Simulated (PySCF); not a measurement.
Predicted microwave data (PBE0-D3(BJ)/def2-SVP geometry optimisation, gas phase in PySCF) for one isomer of C3H3ClO2:

| Quantity | Value |
| --- | --- |
| Rotational constants | A = 4926, B = 2384, C = 1606 MHz |
| Dipole components | \|μa\| = 1.43 D, \|μb\| = 2.38 D, \|μc\| = 0.00 D |
| Inertial defect | 0.00 u·Å² |
| κ | -0.53 |

Question: Which structure is it? (One computed conformer of each.)
A. `[CH2:1]=[C:2]([Cl:3])[C:4](=[O:5])[OH:6]` with C1–C2–C4–O5 180°, C2–C4–O6–H 180° (2-chloroacrylic acid)
B. `[CH3:1][O:2][C:3]([Cl:4])=[C:5]=[O:6]` with C1–O2–C3–Cl4 -73°
C. `[O:1]=[C:2]([OH:3])/[CH:4]=[CH:5]\[Cl:6]` with O1–C2–O3–H 0°, O1–C2–C4–C5 175°

Answer: A. It is C=C(Cl)C(=O)O, an asymmetric top, point group Cs. The candidates at the same level (rigid rotor, commonest isotopes):

```csv
SMILES,A (MHz),B (MHz),C (MHz),μa (D),μb (D),μc (D),Δ (u·Å²),point group,rotor
C=C(Cl)C(=O)O,4926,2384,1606,1.43,2.38,0.00,0.00,Cs,asymmetric top
O=C(O)/C=C\Cl,7403,1732,1405,1.41,0.22,0.09,-0.32,near Cs,asymmetric top
COC(Cl)=C=O,3297,2565,1537,1.48,0.98,1.07,-21.40,C1,asymmetric top
```

`COC(Cl)=C=O` has A 33 % too low; `O=C(O)/C=C\Cl` has A 50 % too high. In the right answer the mirror of this Cs structure is the ab plane, so μc vanishes by symmetry (the 0.01 D computed is a residue). No structure here is proved a minimum.

Run times: 3 timed runs behind this (PBE0-D3(BJ)/def2-SVP geometry optimisation; inputs of 9 atoms) took 23 to 33 s of wall time each, on one thread of AMD EPYC 9R14 or Arm Neoverse V2 (where recorded). Some hosts were shared with other jobs, which can slow a run.
